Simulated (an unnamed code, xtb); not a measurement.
Species: dimethylether, C₂H₆O, charge 0, multiplicity 1. SMILES: COC

Atoms: C1, O2, C3, H4, H5, H6, H7, H8, H9. Bonds: C1-O2, C1-H4, C1-H5, C1-H6, O2-C3, C3-H7, C3-H8, C3-H9.

Optimised bond lengths (Å) and angles (degrees) at several levels: GFN-FF with xtb; HF/def2-TZVP with the unnamed code; SVWN5/def2-TZVP with the unnamed code; PBE/def2-TZVP with the unnamed code; r2SCAN/def2-TZVP with the unnamed code; PBE0/def2-TZVP with the unnamed code; wB97X-V/def2-TZVP with the unnamed code.

| coordinate | GFN-FF | HF/def2-TZVP | SVWN5/def2-TZVP | PBE/def2-TZVP | r2SCAN/def2-TZVP | PBE0/def2-TZVP | wB97X-V/def2-TZVP |
|---|---|---|---|---|---|---|---|
| C1-O2 | 1.408 | 1.389 | 1.391 | 1.415 | 1.409 | ___ | 1.407 |
| C1-H4 | 1.091 | 1.081 | 1.100 | 1.098 | 1.090 | 1.090 | 1.091 |
| C1-H5 | 1.091 | 1.089 | 1.112 | 1.108 | 1.100 | 1.100 | 1.100 |
| O2-C3 | 1.408 | 1.389 | 1.391 | 1.415 | 1.409 | ___ | 1.407 |
| O2-C1-H4 | 108.7 | 107.9 | 108.2 | 107.3 | 107.4 | ___ | 107.6 |
| O2-C1-H5 | 109.9 | 111.4 | 111.5 | 111.6 | 111.4 | 111.6 | 111.3 |
| H4-C1-H5 | 109.2 | 108.8 | 108.9 | 109.0 | 109.1 | 108.9 | 109.1 |
| H5-C1-H6 | 109.9 | 108.4 | 107.7 | 108.2 | 108.3 | 108.2 | 108.4 |
| C1-O2-C3 | 112.6 | 114.2 | 111.2 | 111.7 | 111.5 | ___ | 111.9 |

### Question
What belongs in the gaps?

### Answer

- C1-O2, PBE0/def2-TZVP: 1.399
- O2-C3, PBE0/def2-TZVP: 1.399
- O2-C1-H4, PBE0/def2-TZVP: 107.7
- C1-O2-C3, PBE0/def2-TZVP: 112.1
